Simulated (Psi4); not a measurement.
**COF2 (carbonyl fluoride) at PBE0/6-31G(d) (Cholesky decomposition, spherical functions, cholesky tolerance 1e-05, sweep point 7)**

Aim: the vertical electron affinity of COF2 (carbonyl fluoride) at PBE0/6-31G* (Cholesky decomposition, spherical functions, cholesky tolerance 1e-05, sweep point 7), from 2 runs. 

Program for the calculation: Psi4 1.11.

2 further runs of the same task are left out: 2 set aside as unsound or not needed.

## (1) The system as given

The species is COF2 (4 atoms), meant as a singlet with charge 0. SMILES: `O=C(F)F`. The coordinates come from a PBE0-D4/def2-TZVP relaxation.

Bond lengths: O1–C2 1.169 Å, C2–F3 1.309 Å, C2–F4 1.309 Å. Angles: O1–C2–F3 126.1°, O1–C2–F4 126.1°, F3–C2–F4 107.8°.

## (2) A single-point energy at PBE0/6-31G(d) (Cholesky decomposition, spherical functions, cholesky tolerance 1e-05, sweep point 7)

The input, calc.inp:

```
memory 1600 MB

molecule {
  0 1
  O     -2.34828707    -0.29744289     0.29084775
  C     -0.17353355    -0.02197751     0.02148619
  F      1.59774454    -1.56217990     0.80250999
  F      0.92405718     1.88160030    -1.11486282
  units au
  symmetry c1
}

set basis 6-31G*
set puream true
set scf_type cd
set dft_radial_points 99
set dft_spherical_points 590
set cholesky_tolerance 1e-05

result = energy("pbe0")
```

Run with:

```console
$ psi4 calc.inp calc.out -n 1
```

calc.out:

```text
[...]
  Running in c1 symmetry.
[...]
  Nuclear repulsion =  120.136422958684221
[...]
  Multiplicity = 1
[...]
  Nalpha       = 16
  Nbeta        = 16
[...]
    Number of basis functions: 56
[...]
   @RKS iter   1:  -312.56408782610094   -9.90179e-02   1.10469e-02 DIIS/ADIIS
[...]
   @RKS iter   8:  -312.70260966609004   -1.62323e-08   2.96289e-07 DIIS
[...]
    Orbital Energies [Eh]
    ---------------------
    Doubly Occupied:
       1A    -24.853210     2A    -24.853178     3A    -19.267983
       4A    -10.489525     5A     -1.370385     6A     -1.296288
       7A     -1.141508     8A     -0.711106     9A     -0.639970
      10A     -0.592390    11A     -0.560969    12A     -0.491132
      13A     -0.484888    14A     -0.470339    15A     -0.409962
      16A     -0.365725
[...]
  @RKS Final Energy:  -312.70260966609004
   => Energetics <=
    Nuclear Repulsion Energy =            120.1364229586842214
    One-Electron Energy =                -670.9581908203203966
    Two-Electron Energy =                 264.3870356021794237
    DFT Exchange-Correlation Energy =     -26.2678774066332643
    Empirical Dispersion Energy =           0.0000000000000000
    VV10 Nonlocal Energy =                  0.0000000000000000
    Total Energy =                       -312.7026096660900407
[...]
 Multipole Moments:
 ------------------------------------------------------------------------------------
     Multipole            Electronic (a.u.)      Nuclear  (a.u.)        Total (a.u.)
 ------------------------------------------------------------------------------------
 L = 1.  Multiply by 2.5417464519 to convert [e a0] to [Debye]
 Dipole X            :          1.5997241           -1.1401014            0.4596228
 Dipole Y            :          0.2026341           -0.1444089            0.0582252
 Dipole Z            :         -0.1981415            0.1412094           -0.0569321
 Magnitude           :                                                    0.4667810
[...]
```

It took 6.9 s on 1 thread of Intel Xeon at 2.70GHz, shared host; peak memory 0.55 GiB.

## (3) The doublet anion

The input, job.in:

```
memory 1.6 GB

molecule geom {
  -1 2
  O     -2.34828707    -0.29744289     0.29084775
  C     -0.17353355    -0.02197751     0.02148619
  F      1.59774454    -1.56217990     0.80250999
  F      0.92405718     1.88160030    -1.11486282
  units bohr
  symmetry c1
}

set reference uks
set puream true
set scf_type cd
set dft_radial_points 99
set dft_spherical_points 590
set cholesky_tolerance 1e-05
set maxiter 100

energy_value = energy('pbe0/6-31G*')
print_variables()
```

Run with:

```console
$ psi4 -i job.in -o job.out -n 1
```

job.out:

```text
[...]
  Running in c1 symmetry.
[...]
  Nuclear repulsion =  120.136422958684221
[...]
  Multiplicity = 2
[...]
  Nalpha       = 17
  Nbeta        = 16
[...]
    Number of basis functions: 56
[...]
   @UKS iter   1:  -312.40322602906861    6.18439e-02   1.24695e-02 DIIS/ADIIS
[...]
   @UKS iter   8:  -312.58524082113649   -7.96750e-08   7.36915e-07 DIIS
[...]
   @S^2 Observed:                7.533004706E-01
[...]
    Orbital Energies [Eh]
    ---------------------
    Alpha Occupied:
       1A    -24.514693     2A    -24.514664     3A    -18.872884
       4A    -10.043662     5A     -1.033575     6A     -0.965788
       7A     -0.766546     8A     -0.386257     9A     -0.308389
      10A     -0.271163    11A     -0.230576    12A     -0.180804
      13A     -0.152099    14A     -0.143683    15A     -0.081583
      16A     -0.015210    17A      0.236034
    Alpha Virtual:
      18A      0.427686    19A      0.614005    20A      0.659576
      21A      0.785441    22A      0.804187    23A      0.812879
      24A      1.032832    25A      1.174880    26A      1.277857
[...]
  @UKS Final Energy:  -312.58524082113649
   => Energetics <=
    Nuclear Repulsion Energy =            120.1364229586842214
    One-Electron Energy =                -681.9422777656645849
    Two-Electron Energy =                 275.8564776828837921
    DFT Exchange-Correlation Energy =     -26.6358636970398699
    Empirical Dispersion Energy =           0.0000000000000000
    VV10 Nonlocal Energy =                  0.0000000000000000
    Total Energy =                       -312.5852408211364946
[...]
 Multipole Moments:
 ------------------------------------------------------------------------------------
     Multipole            Electronic (a.u.)      Nuclear  (a.u.)        Total (a.u.)
 ------------------------------------------------------------------------------------
 L = 1.  Multiply by 2.5417464519 to convert [e a0] to [Debye]
 Dipole X            :          2.1856909           -1.1401014            1.0455895
 Dipole Y            :          0.2768525           -0.1444089            0.1324436
 Dipole Z            :         -0.2707215            0.1412094           -0.1295121
 Magnitude           :                                                    1.0618720
[...]
```

It took 9 s on 1 thread of Intel Xeon at 2.70GHz, shared host; peak memory 0.55 GiB.

## (4) Results

At PBE0/6-31G* (Cholesky decomposition, spherical functions, cholesky tolerance 1e-05, sweep point 7):

```
                                         quantity          value
                       singlet COF2: total energy  -312.70261 Eh
                      singlet COF2: dipole moment         1.19 D
                        singlet COF2: HOMO energy       -9.95 eV
                        singlet COF2: LUMO energy        0.02 eV
                      singlet COF2: HOMO–LUMO gap        9.98 eV
                      doublet anion: total energy  -312.58524 Eh
doublet anion: HOMO energy (highest over α and β)        6.42 eV
 doublet anion: LUMO energy (lowest over α and β)       11.01 eV
                              doublet anion: ⟨S²⟩          0.753
vertical electron affinity (to the doublet anion)      -3.194 eV
```

In words: The anion lies 3.19 eV (308 kJ/mol) above the neutral: the electron isn't bound at this level, and such a value depends on the basis. Without diffuse functions anions come out too high. The HOMO (doublet anion) lies at positive energy, 6.42 eV; only total energies tell whether the electron is bound.
